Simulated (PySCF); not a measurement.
## Atomic charges against the basis set

Species: C5H7N.
Atom-mapped SMILES: `[CH3:1][n:2]1[cH:3][cH:4][cH:5][cH:6]1` (hydrogens: H7, H8, H9 on C1; H10 on C3; H11 on C4; H12 on C5; H13 on C6)

PBE0 throughout (PySCF), one geometry, spherical d and f functions. Isolated species at its PBE0-D3(BJ)/def2-SVP geometry, gas phase. Atoms taken as equivalent share a column and are averaged.

Mulliken charges (e):

```tsv
basis	functions	C1	N2	C3/C6	C4/C5	H7/H8/H9	H10/H13	H11/H12
pcSseg-0	68	-0.356	-0.851	+0.083	-0.308	+0.245	+0.232	+0.229
cc-pVDZ	119	+0.031	-0.212	+0.060	-0.067	+0.060	+0.016	-0.008
aug-cc-pVDZ	201	+0.830	-0.167	+0.284	+0.647	-0.162	-0.575	-0.444
cc-pVTZ	278	-0.206	+0.090	-0.142	-0.178	+0.104	+0.109	+0.113
IGLO-III	280	-0.332	+0.017	-0.039	-0.151	+0.131	+0.071	+0.080
pcSseg-2	314	+0.079	-0.232	+0.028	-0.075	+0.046	+0.039	+0.016
```

IAO charges (e):

| basis | functions | C1 | N2 | C3/C6 | C4/C5 | H7/H8/H9 | H10/H13 | H11/H12 |
| --- | --- | --- | --- | --- | --- | --- | --- | --- |
| pcSseg-0 | 68 | -0.311 | -0.067 | -0.121 | -0.221 | +0.156 | +0.148 | +0.150 |
| cc-pVDZ | 119 | -0.306 | -0.056 | -0.126 | -0.220 | +0.152 | +0.149 | +0.150 |
| aug-cc-pVDZ | 201 | -0.314 | -0.057 | -0.132 | -0.227 | +0.156 | +0.155 | +0.156 |
| cc-pVTZ | 278 | -0.316 | -0.059 | -0.129 | -0.226 | +0.156 | +0.154 | +0.155 |
| IGLO-III | 280 | -0.317 | -0.060 | -0.131 | -0.228 | +0.157 | +0.156 | +0.156 |
| pcSseg-2 | 314 | -0.316 | -0.060 | -0.130 | -0.227 | +0.156 | +0.154 | +0.155 |

Some averages cover members that differ in this geometry, most widely: H7/H8/H9, Mulliken in aug-cc-pVDZ -0.207 to -0.078 e.

Question: Which scheme is steadiest as the basis changes?

Answer: Largest range over the bases for any column: IAO 0.01 e, Mulliken 1.19 e. IAO charges move least and Mulliken charges most, counted in e.

Question: How much do the charges still move between the two largest bases, IGLO-III and pcSseg-2?

Answer: At most, over all atoms: Mulliken 0.411 e, IAO 0.001 e.

Question: What do the same runs give for the total energy, the frontier levels and the dipole moment?

Answer: 
```json
{"basis": "pcSseg-0", "energy (Eh)": "-248.6266", "HOMO (eV)": "-6.06", "LUMO (eV)": "1.20", "μ (D)": "2.37"}
{"basis": "cc-pVDZ", "energy (Eh)": "-249.1998", "HOMO (eV)": "-5.86", "LUMO (eV)": "1.21", "μ (D)": "2.21"}
{"basis": "aug-cc-pVDZ", "energy (Eh)": "-249.2124", "HOMO (eV)": "-6.04", "LUMO (eV)": "-0.08", "μ (D)": "2.16"}
{"basis": "cc-pVTZ", "energy (Eh)": "-249.2659", "HOMO (eV)": "-5.99", "LUMO (eV)": "0.95", "μ (D)": "2.13"}
{"basis": "IGLO-III", "energy (Eh)": "-249.2761", "HOMO (eV)": "-6.04", "LUMO (eV)": "0.71", "μ (D)": "2.16"}
{"basis": "pcSseg-2", "energy (Eh)": "-249.2726", "HOMO (eV)": "-6.05", "LUMO (eV)": "0.60", "μ (D)": "2.18"}
```

The dipole is fixed by the density alone, so its range of 0.24 D shows that the density itself changes with the basis, not only its division among atoms.

Wall times with 13 atoms in the input: PBE0/pcSseg-0 NMR shielding, 4.8 s; PBE0/cc-pVDZ NMR shielding, 9.4 s; PBE0/aug-cc-pVDZ NMR shielding, 20 s; PBE0/IGLO-III NMR shielding, 31 s; PBE0/cc-pVTZ NMR shielding, 33 s; PBE0/pcSseg-2 NMR shielding, 43 s. They ran on one thread of Arm Neoverse V1. Each time covers all that its run computed. The hosts were shared with other jobs.
